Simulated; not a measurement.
# Loss of CH4: C4H10S → C3H6S + CH4

Species: C4H10S (isopropyl methyl sulfide) `CSC(C)C`, singlet; C3H6S `C=CSC`, singlet; CH4 (methane) `C`, singlet. 

Shapes, held fixed at every level: PBE0-D4/def2-TZVP. Flexible molecules stand in one conformer, not always the lowest. Programs: an electronic-structure code. The zero-point and thermal change to 298 K, harmonic and unscaled (PBE0-D4/def2-TZVP), is -13.2 kJ/mol.

| level | kind | ΔH(298 K) (kJ/mol) | less CCSD(T)/CBS estimate | core time (sum over the molecules) |
| --- | --- | --- | --- | --- |
| SPW92/def2-TZVPP | LDA | +111.4 | +30.9 | 11 s |
| B3LYP-D4/def2-TZVPP | global hybrid | +65.6 | -14.9 | 44 s |
| wB97M-V/def2-TZVPP | range-separated hybrid | +81.6 | +1.1 | 100 s |
| wB97X-V/def2-TZVPP | range-separated hybrid | +89.9 | +9.4 | 62 s |
| MP2/def2-TZVPP | perturbation theory | +87.7 | +7.2 | – |
| CCSD(T)/def2-TZVPP | coupled cluster or CI | +78.6 | -1.9 | 70 min |
| CCSD(T)/CBS estimate | coupled cluster or CI | +80.5 | 0.0 | 74 min |

The highest level, CCSD(T)/CBS estimate, gives ΔH(298 K) = +80.5 kJ/mol; the levels span +65.6 to +111.4. The column of differences is taken from that level and isn't an error. No measured value is set beside it here. The CBS estimate extrapolates MP2 from def2-TZVPP and def2-QZVPP and adds CCSD(T) − MP2 in the triple-zeta set, cores frozen. Core time is wall time times threads, on shared x86 and Arm servers, and rough.

Run times: 18 of the runs behind this (inputs of 5 to 15 atoms) took 0.2 s to 17 min of wall time each (median 6.8 s), on 2 to 4 threads of Arm Neoverse V1 (where recorded). Among them: B3LYP-D4/def2-TZVPP single point (3 runs), 0.4 to 8 s each; PBE0-D4/def2-TZVP vibrational analysis (3 runs), 1.7 s to 4.4 min each. This isn't a like-for-like benchmark. Some hosts were shared with other jobs. The program was a development build.
